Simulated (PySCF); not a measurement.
## C4H7S2: g tensor and hyperfine couplings

Compound: C4H7S2 (doublet state).
SMILES with atom numbers: `[CH3:1][C:2]1[S:3][CH2:4][CH2:5][S:6]1` (hydrogens: H7, H8, H9 on C1; H10, H11 on C4; H12, H13 on C5)

Cartesian coordinates in Å at the GFN2-xTB level; atoms count from 1:
```
atom  x, y, z in Å
C1     2.3475    0.1598   -0.1548
C2     0.8671    0.1271   -0.0752
S3    -0.0809   -0.4392   -1.4161
C4    -1.6256    0.1509   -0.6258
C5    -1.5935   -0.3028    0.8165
S6     0.1057   -0.0960    1.4823
H7     2.7420    0.7490    0.6720
H8     2.7909   -0.8393   -0.0985
H9     2.6525    0.6087   -1.0991
H10   -2.4703   -0.2726   -1.1646
H11   -1.6373    1.2384   -0.7030
H12   -2.2684    0.2795    1.4416
H13   -1.8341   -1.3631    0.9070
```

Level of theory: UKS B3LYP, pcH-1 on C H S, non-relativistic, mean-field spin-orbit, GIAO in PySCF. The structure is a single GFN2-xTB conformer in the gas phase; no vibrational or solvent corrections. A GFN2-xTB geometry isn't a minimum of the functional, and hyperfine couplings can be far from their values at a DFT geometry. The SCF solution wasn't tested for stability.

- g1, g2, g3: 2.00142, 2.00306, 2.01020
- g_iso: 2.00489
- Form of g: rhombic: the two nearest values differ by 19 % of g3 − g1
- ⟨S²⟩: 0.7549 (exact 0.7500)
- Total energy: -952.99952 Eh

Hyperfine couplings atom by atom, in G; T1 to T3 are the principal values of the dipolar part (MHz turned into gauss with g_iso; 10 G = 1 mT):

```json
{"atom": "C1", "isotope": "13C", "a_iso": "-8.6", "of which spin–orbit": "0.0", "T1": "-0.5", "T2": "-0.4", "T3": "0.9", "Mulliken spin population": "-0.06"}
{"atom": "C2", "isotope": "13C", "a_iso": "64.6", "of which spin–orbit": "0.2", "T1": "-23.5", "T2": "-23.3", "T3": "46.8", "Mulliken spin population": "0.72"}
{"atom": "S3", "isotope": "33S", "a_iso": "0.0", "of which spin–orbit": "-0.1", "T1": "-5.6", "T2": "-4.2", "T3": "9.8", "Mulliken spin population": "0.10"}
{"atom": "C4", "isotope": "13C", "a_iso": "3.4", "of which spin–orbit": "0.0", "T1": "-1.0", "T2": "-0.5", "T3": "1.5", "Mulliken spin population": "0.02"}
{"atom": "C5", "isotope": "13C", "a_iso": "4.4", "of which spin–orbit": "0.0", "T1": "-0.3", "T2": "-0.1", "T3": "0.4", "Mulliken spin population": "-0.01"}
{"atom": "S6", "isotope": "33S", "a_iso": "1.8", "of which spin–orbit": "-0.1", "T1": "-7.2", "T2": "-5.7", "T3": "12.9", "Mulliken spin population": "0.14"}
{"atom": "H7", "isotope": "1H", "a_iso": "9.6", "of which spin–orbit": "0.0", "T1": "-1.6", "T2": "-1.4", "T3": "2.9", "Mulliken spin population": "0.01"}
{"atom": "H8", "isotope": "1H", "a_iso": "38.0", "of which spin–orbit": "0.0", "T1": "-1.3", "T2": "-1.0", "T3": "2.3", "Mulliken spin population": "0.05"}
{"atom": "H9", "isotope": "1H", "a_iso": "9.1", "of which spin–orbit": "0.0", "T1": "-1.6", "T2": "-1.4", "T3": "3.0", "Mulliken spin population": "0.01"}
{"atom": "H10", "isotope": "1H", "a_iso": "-1.1", "of which spin–orbit": "0.0", "T1": "-0.8", "T2": "-0.6", "T3": "1.4", "Mulliken spin population": "0.00"}
{"atom": "H11", "isotope": "1H", "a_iso": "0.5", "of which spin–orbit": "0.0", "T1": "-1.0", "T2": "-0.7", "T3": "1.8", "Mulliken spin population": "0.00"}
{"atom": "H12", "isotope": "1H", "a_iso": "0.3", "of which spin–orbit": "0.0", "T1": "-0.7", "T2": "-0.4", "T3": "1.1", "Mulliken spin population": "0.00"}
{"atom": "H13", "isotope": "1H", "a_iso": "2.8", "of which spin–orbit": "0.0", "T1": "-0.9", "T2": "-0.5", "T3": "1.3", "Mulliken spin population": "0.00"}
```

The Mulliken spin populations are largest on C2 (+0.72), S6 (+0.14) and S3 (+0.10). The angles at C2 add up to 353.9°, so it is slightly pyramidal.

Axes: g3 points within 11° of the C1–C2 bond.

Under fast tumbling the dipolar parts average out, and these isotropic splittings remain: 3 × 1H (H7/H8/H9, I = 1/2, 4 lines) with 1.89 mT and 4 × 1H (H10/H11/H12/H13, I = 1/2, 5 lines) with 0.06 mT.

Class means assume fast exchange of nuclei equivalent by connectivity; if that motion is slow, each nucleus keeps its own coupling. The three 1H nuclei of mean +53.0 MHz run from 25.6 to 106.5 MHz in the frozen geometry. The 1H value of +1.7 MHz is a mean of couplings from -3.1 to 7.8 MHz in this one geometry, not an average over conformers.

The 13C coupling of C2 (181.2 MHz) shows only in satellite lines or after enrichment, since that isotope makes up about 1.07 % of natural carbon.

The run took 68 s (with the writing of density and orbital grids) on one thread of an Arm Neoverse V2 (shared host), and the process peaked at 0.85 GiB of memory.
